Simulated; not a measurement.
Geometry (Å), basis def2-TZVPD:
```xyz
3

O      1.06983    -0.18779     0.05497
N     -0.00660     0.46114     0.01022
O     -1.06405    -0.21571    -0.06391
```

Output of a run of the program:

```
WARN dft: RAYON_NUM_THREADS=1 ignored (pool sized by the plan → 1); use --threads N
Functional definition: PBE-QIDH
integrals: 0.07 GiB planned
747 factors; integrals over basis functions are off by at most 5.7e-4 eV
mean field: 0.34 GiB planned
mean field evaluation 1: about -5568.1030 eV, gradient 3.8e1 eV
mean field evaluation 2: about -5568.1045 eV, gradient 3.8e1 eV
mean field evaluation 4: about -5570.8065 eV, gradient 5.4e0 eV
mean field evaluation 8: about -5570.8569 eV, gradient 6.4e-2 eV
mean field evaluation 16: about -5570.8570 eV, gradient 1.4e-5 eV
mean field -5570.85696539 eV, -204.7252174157 hartree, gradient 3.4e-6 eV, S^2 0.000000; 0 other end points of the search recorded, 0 dependent functions left out
3 core orbitals not correlated
reference -5570.85697827 eV, -204.7252178890 hartree; 9, 9 occupied and 105, 105 virtual orbitals, 747 factors
second order -21.55590330 eV of doubles, -0.00000000 eV of singles
Total energy: -5578.04227937 eV, -204.9892728340 hartree
```

Write an input that produces this run.

One answer among several that fit: 
Input:
```yaml
crystal:
  periodic: [false, false, false]
  atoms:
    - {symbol: O, position_ang: [1.06982681, -0.18778777, 0.05497058]}
    - {symbol: N, position_ang: [-0.00660330, 0.46114076, 0.01021508]}
    - {symbol: O, position_ang: [-1.06404892, -0.21571040, -0.06390877]}
basis:
  gaussian:
    orbitals: def2-TZVPD
hamiltonian:
  xc: {name: PBE-QIDH}
total_charge: -1
magnetization: {spin_polarized: false}
correlation: {electrons: outside_noble_gas}
```
